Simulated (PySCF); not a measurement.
# One shape, several levels: NO2 (nitrogen dioxide)

We compute a comparison of 6 runs (U-revPBE/cc-pVTZ, U-wB97X/cc-pVTZ, UM06-2X/cc-pVTZ, UM06-L/cc-pVTZ, UPBE/cc-pVTZ, UTPSS/cc-pVTZ) of NO2 (nitrogen dioxide). 

The results are computed with PySCF 2.14.0.

1 further run of the same task is left out (set aside as unsound or not needed).

### 1 Starting point

NO2 has 3 atoms, charge 0, and is taken as a doublet. As SMILES, `[O]N=O`. The coordinates come from a GFN2-xTB relaxation.

Bond lengths: O1–N2 1.181 Å, N2–O3 1.181 Å. Angles: O1–N2–O3 137.9°.

### 2 A single-point energy at U-revPBE/cc-pVTZ (run 1)

File job.py:

```python
from pyscf import gto, dft

mol = gto.M(
    atom='''
O      0.381139    -2.064337    -0.009184
N     -0.468425    -0.015855    -0.257400
O      0.087268     2.080192     0.266584
''',
    verbose=3,
    basis='cc-pvtz',
    spin=1,
    max_memory=1860,
    unit='bohr',
    charge=0,
)

mf = dft.UKS(mol)
mf.xc = 'revpbe'
mf.conv_tol = 1e-10
mf.grids.level = 5
mf.kernel()
if not mf.converged:
    mf = mf.newton().run(mf.mo_coeff, mf.mo_occ)

energy = mf.e_tot
print('Final energy', energy)
```

Run with:

```
OMP_NUM_THREADS=1 python job.py
```

Log:

```text
WARN: HOMO -0.192279184780805 >= LUMO -0.192279184780801

converged SCF energy = -205.117999123794  <S^2> = 0.75166295  2S+1 = 2.0016623
Final energy -205.11799912379377
```

It took 14 s on 1 thread of Arm Neoverse V2, shared host; peak memory 0.44 GiB.

### 3 The energy at U-wB97X/cc-pVTZ (run 2)

File calc.py:

```python
from pyscf import gto, dft

mol = gto.Mole()
mol.atom = '''
O      0.381139    -2.064337    -0.009184
N     -0.468425    -0.015855    -0.257400
O      0.087268     2.080192     0.266584
'''
mol.verbose = 3
mol.max_memory = 1860
mol.unit = 'bohr'
mol.charge = 0
mol.spin = 1
mol.basis = 'cc-pvtz'
mol.build()

calc0 = dft.UKS(mol, xc='wb97x')
calc0.conv_tol = 1e-10
calc0.grids.level = 5
calc0.kernel()
if not calc0.converged:
    calc0 = calc0.newton().run(calc0.mo_coeff, calc0.mo_occ)

energy = calc0.e_tot
print('E = %.10f Eh' % energy)
```

Run with:

```
OMP_NUM_THREADS=1 python calc.py
```

Log:

```text
WARN: HOMO -0.172459105162764 >= LUMO -0.172459105162769

converged SCF energy = -205.100260115677  <S^2> = 0.75399553  2S+1 = 2.0039915
E = -205.1002601157 Eh
```

Wall time 20 s (1 thread of Arm Neoverse V2, shared host); peak memory 0.44 GiB.

### 4 A single-point energy at UM06-2X/cc-pVTZ (run 3)

File job.py:

```python
from pyscf import gto, dft

mol = gto.M(
    atom='O 0.201690 -1.092400 -0.004860; N -0.247880 -0.008390 -0.136210; O 0.046180 1.100790 0.141070',
    charge=0,
    max_memory=1860,
    spin=1,
    verbose=3,
    basis='cc-pvtz',
)

mf = dft.UKS(mol, xc='m06-2x')
mf.grids.level = 5
mf.conv_tol = 1e-10
mf.kernel()
if not mf.converged:
    mf = mf.newton().run(mf.mo_coeff, mf.mo_occ)

e_tot = mf.e_tot
print(f'total energy: {e_tot:.8f} hartree')
```

Run with:

```
OMP_NUM_THREADS=1 python job.py
```

Log:

```text
WARN: HOMO -0.177901601954749 >= LUMO -0.177901601954741

converged SCF energy = -205.070283134016  <S^2> = 0.75474965  2S+1 = 2.004744
total energy: -205.07028313 hartree
```

Wall time 38 s (1 thread of Arm Neoverse V2, shared host); peak memory 0.48 GiB.

Runs 4 to 5 aren't shown in full; the table further down has their settings and results.

### 5 A single-point energy at UTPSS/cc-pVTZ (run 6)

File start.xyz:

```xyz
3

O      0.201690    -1.092400    -0.004860
N     -0.247880    -0.008390    -0.136210
O      0.046180     1.100790     0.141070
```

File job.py:

```python
from pyscf import gto, dft

molecule = gto.M(
    atom='start.xyz',
    verbose=3,
    basis='cc-pvtz',
    max_memory=1860,
    charge=0,
    spin=1,
)

mf = dft.UKS(molecule, xc='tpss')
mf.conv_tol = 1e-10
mf.grids.level = 5
mf.kernel()
if not mf.converged:
    mf = mf.newton().run(mf.mo_coeff, mf.mo_occ)

etot = mf.e_tot
print('E = %.10f Eh' % etot)
```

Run with:

```
OMP_NUM_THREADS=1 python job.py
```

Log:

```text
WARN: HOMO -0.197326221944335 >= LUMO -0.197326221944339

converged SCF energy = -205.19296684913  <S^2> = 0.75235828  2S+1 = 2.0023569
E = -205.1929668491 Eh
```

Wall time 34 s (1 thread of Arm Neoverse V2, shared host); peak memory 0.48 GiB.

### 6 The series

```tsv
run	level	energy (Eh)	dipole moment (D)	HOMO energy (eV)	LUMO energy (eV)	wall time
1	U-revPBE/cc-pVTZ	-205.117999	0.20	-5.78	-4.23	14 s
2	U-wB97X/cc-pVTZ	-205.100260	0.32	-10.36	-0.94	20 s
3	UM06-2X/cc-pVTZ	-205.070283	0.35	-9.63	-2.31	38 s
4	UM06-L/cc-pVTZ	-205.129203	0.24	-6.04	-4.10	36 s
5	UPBE/cc-pVTZ	-204.967720	0.20	-5.85	-4.35	14 s
6	UTPSS/cc-pVTZ	-205.192967	0.21	-6.06	-4.21	34 s
```

### 7 Results

| quantity | value |
| --- | --- |
| run 6: total energy | -205.19297 Eh |
| run 6: dipole moment | 0.21 D |
| run 6: HOMO energy (highest over α and β) | -6.06 eV |
| run 6: LUMO energy (lowest over α and β) | -4.21 eV |
| run 6: ⟨S²⟩ | 0.752 |

In words: The dipole moment (its size) runs from 0.20 D (U-revPBE/cc-pVTZ) to 0.35 D (UM06-2X/cc-pVTZ). Totals of different functionals can't be ranked against each other. All runs together took 2.6 min, the longest 38 s.
